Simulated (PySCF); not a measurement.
# C2H4NS− (SMILES [H]/N=C\C[S-]) at B3LYP/def2-SVP

What is the vertical singlet–triplet gap of C2H4NS− at B3LYP/def2-SVP? 

The results are computed with PySCF 2.14.0.

**1. Starting point**

The species is C2H4NS− (8 atoms), meant as a singlet with charge -1. SMILES: `[H]/N=C\C[S-]`. The shape is that of a GFN2-xTB optimisation. This is one conformer, not always the lowest.

Bond lengths: N1–C2 1.277 Å, C2–C3 1.472 Å, C3–S4 1.819 Å, N1–H5 1.025 Å, C2–H6 1.087 Å, C3–H7 1.096 Å, C3–H8 1.097 Å. Angles: N1–C2–C3 129.0°, C2–C3–S4 96.8°, N1–C2–H6 115.7°, C3–C2–H6 115.0°, C2–N1–H5 111.9°, C2–C3–H7 114.3°, C2–C3–H8 113.5°, S4–C3–H7 110.4°, S4–C3–H8 110.8°, H7–C3–H8 110.2°.

**2. The energy at B3LYP/def2-SVP**

Input file input.py:

```python
from pyscf import gto, dft

mol = gto.M(
    atom='''
N     -0.238767     3.094616    -0.655546
C     -0.079954     1.134384     0.744344
C      0.483997    -1.492846     0.023659
S     -2.741331    -2.666668     0.196626
H      0.207265     2.704463    -2.498993
H     -0.560360     1.409414     2.723341
H      1.694876    -2.504567     1.365686
H      1.234294    -1.678795    -1.899099
''',
    unit='bohr',
    verbose=3,
    basis='def2-svp',
    max_memory=1860,
    charge=-1,
)

mf = dft.RKS(mol, xc='b3lyp')
mf.conv_tol = 1e-10
mf.grids.level = 2
mf.kernel()
if not mf.converged:
    mf = mf.newton().run(mf.mo_coeff, mf.mo_occ)

etot = mf.e_tot
print(f'total energy: {etot:.8f} hartree')
```

Started as:

```
$ OMP_NUM_THREADS=1 python input.py
```

Standard output:

```text
converged SCF energy = -531.342925839778
total energy: -531.34292584 hartree
```

It took 6 s on 1 thread of Intel Xeon Platinum 8259CL at 2.50GHz (Skylake/Cascade Lake), shared host; peak memory 0.35 GiB.

**3. The triplet, same level**

Input file geometry.xyz:

```xyz
8

N     -0.126350     1.637600    -0.346900
C     -0.042310     0.600290     0.393890
C      0.256120    -0.789980     0.012520
S     -1.450650    -1.411140     0.104050
H      0.109680     1.431140    -1.322410
H     -0.296530     0.745830     1.441130
H      0.896890    -1.325360     0.722690
H      0.653160    -0.888380    -1.004960
```

Input file job.py:

```python
from pyscf import gto, dft

mol = gto.M(
    atom='geometry.xyz',
    charge=-1,
    spin=2,
    max_memory=1860,
    verbose=3,
    basis='def2-svp',
)

mf = dft.UKS(mol, xc='b3lyp')
mf.conv_tol = 1e-10
mf.grids.level = 2
mf.kernel()
if not mf.converged:
    mf = mf.newton().run(mf.mo_coeff, mf.mo_occ)

etot = mf.e_tot
print('Final energy', etot)
```

Started as:

```
$ OMP_NUM_THREADS=1 python job.py
```

Standard output:

```text
WARN: HOMO -0.0795320659177836 >= LUMO -0.262086036772846

WARN: HOMO 0.236579821868451 >= LUMO 0.168997584263844

WARN: HOMO 0.173087140322015 >= LUMO 0.099935884798573

WARN: HOMO 0.159364120417192 >= LUMO 0.054181226159252

WARN: HOMO 0.161837200093223 >= LUMO 0.069813191344573

WARN: HOMO 0.156248920624622 >= LUMO 0.0740307736059385

WARN: HOMO 0.154885935784964 >= LUMO 0.0741915908280153

WARN: HOMO 0.153207781663918 >= LUMO 0.0754881978975734

WARN: HOMO 0.152798026407098 >= LUMO 0.0754699894916921

WARN: HOMO 0.152558583824543 >= LUMO 0.0756110069823595

WARN: HOMO 0.152347904320759 >= LUMO 0.0755640759819416

WARN: HOMO 0.152307705693872 >= LUMO 0.0754993682385003

WARN: HOMO 0.152361874530779 >= LUMO 0.0754400023116095

WARN: HOMO 0.152290557765328 >= LUMO 0.0754856425788248

WARN: HOMO 0.152342635347261 >= LUMO 0.075460997831815

WARN: HOMO 0.152339147998438 >= LUMO 0.0754690465757291

WARN: HOMO 0.152341908911384 >= LUMO 0.0754724683848988

WARN: HOMO 0.152342770531436 >= LUMO 0.0754728911839808

WARN: HOMO 0.152343127744532 >= LUMO 0.0754727553315457

WARN: HOMO 0.152343580193558 >= LUMO 0.0754730575801181

converged SCF energy = -531.214015448225  <S^2> = 2.0061492  2S+1 = 3.0040967
Final energy -531.2140154482249
```

Wall time 14 s (1 thread of Intel Xeon Platinum 8259CL at 2.50GHz (Skylake/Cascade Lake), shared host); peak memory 0.37 GiB.

**4. Summary of results**

At B3LYP/def2-SVP:

| quantity | value |
| --- | --- |
| singlet: total energy | -531.34293 Eh |
| singlet: HOMO energy | 0.96 eV |
| singlet: LUMO energy | 5.62 eV |
| singlet: HOMO–LUMO gap (to an unbound level, set by the basis) | 4.66 eV |
| triplet: total energy | -531.21402 Eh |
| triplet: HOMO energy (highest over α and β) | 4.15 eV |
| triplet: ⟨S²⟩ | 2.006 |
| vertical energy of the triplet above the singlet | 3.508 eV |

In words: At this shape the triplet lies 3.51 eV (81 kcal/mol) above the singlet. For an anion a state so high probably lies above electron detachment. The HOMO (singlet) lies at positive energy, 0.96 eV; only total energies tell whether the electron is bound. Mulliken charges (triplet) run from -0.38 on S4 to +0.06 on C3. The HOMO (triplet) lies at positive energy, 4.15 eV; only total energies tell whether the electron is bound.
